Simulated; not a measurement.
The input, for the program:

```yaml
crystal:
  periodic: [false, false, false]
  atoms:
    - {symbol: N, position_ang: [0.084376, 0.005225, 1.790298]}
    - {symbol: Al, position_ang: [-0.080498, 0.013599, 0.006591]}
    - {symbol: N, position_ang: [-0.003878, -0.018825, -1.796889]}
basis:
  gaussian: {orbitals: cc-pVDZ}
magnetization: {spin_polarized: true, initial_magnetization: 3}
hamiltonian: {xc: {name: PBE}}
output: {orbitals: {seedname: orbitals}}
```

```sh
$ dft run in.yaml --threads 1 --pin off --events-out ev --progress --plain --max-ram 2393MiB
```

Output:

```
454 factors; integrals over basis functions are off by at most 3.3e-4 eV
mean field evaluation 1: about -9555.2373 eV, gradient 3.8e1 eV
mean field evaluation 2: about -9497.0710 eV, gradient 9.1e1 eV
mean field evaluation 4: about -9560.7957 eV, gradient 1.9e1 eV
mean field evaluation 8: about -9563.2866 eV, gradient 3.2e-1 eV
mean field evaluation 16: about -9563.2861 eV, gradient 1.7e-3 eV
mean field evaluation 32: about -9562.7841 eV, gradient 4.6e-1 eV
mean field evaluation 64: about -9563.2861 eV, gradient 1.8e-5 eV
mean field evaluation 96: about -9563.2858 eV, gradient 1.8e-1 eV
mean field evaluation 128: about -9563.1756 eV, gradient 1.0e0 eV
mean field evaluation 160: about -9563.2861 eV, gradient 4.4e-6 eV
mean field -9563.28612456 eV, -351.4442828495 hartree, gradient 4.4e-6 eV, S^2 3.795040; 10 other end points of the search recorded, 0 dependent functions left out
reference -9563.28615926 eV, -351.4442841247 hartree; 15, 12 occupied and 31, 34 virtual orbitals, 454 factors
Total energy: -9563.28615926 eV, -351.4442841247 hartree
```

Ran on 1 thread of Intel Xeon 6975P-C, shared host: 7.5 s wall, 0.11 GiB peak host memory.
